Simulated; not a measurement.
C4H3ClS (`Clc1cccs1`). Charge 0, multiplicity 1.

```
atom   x (Å)   y (Å)   z (Å)
 Cl1  -0.297   1.859   2.296
  C2  -0.189   0.704   1.046
  C3   0.400   0.862  -0.172
  C4   0.299  -0.311  -0.958
  C5  -0.358  -1.321  -0.323
  S6  -0.864  -0.859   1.241
  H7   0.881   1.779  -0.482
  H8   0.701  -0.399  -1.959
  H9  -0.573  -2.313  -0.689
```

Q: What are the harmonic wavenumbers in cm⁻¹ at PBE0-D4/def2-TZVP (finite differences of forces, unscaled)? (An estimate is asked.)

A: The calculation gave: 216, 260, 445, 482, 574, 669, 703, 764, 839, 873, 915, 1034, 1090, 1108, 1252, 1389, 1475, 1577, 3227, 3247, 3268.

Q: Is this a minimum?

A: Yes, all 21 modes are real.

Q: Give the ideal-gas thermochemistry at 298.15 K and 1 bar (rigid rotor, harmonic oscillator; point group Cs, symmetry number 1).

A: Zero-point energy 152.0 kJ/mol; H(298) − E = 167.9 kJ/mol; entropy 314.0 J/(mol·K), of which translation 168.4, rotation 115.1, vibration 30.5; G(298) − E = 74.3 kJ/mol.

Q: Rotational constants (cm⁻¹)?

A: 0.182, 0.0625, 0.04652.

Wall times of runs on this molecule (9 atoms): PBE0-D4/def2-TZVP relaxation, 12 s; PBE0-D4/def2-TZVP vibrational analysis, 99 s. They ran on one NVIDIA H100 GPU, with 2 threads (processor not recorded). Some GPUs were shared with other jobs. The program was a development build.
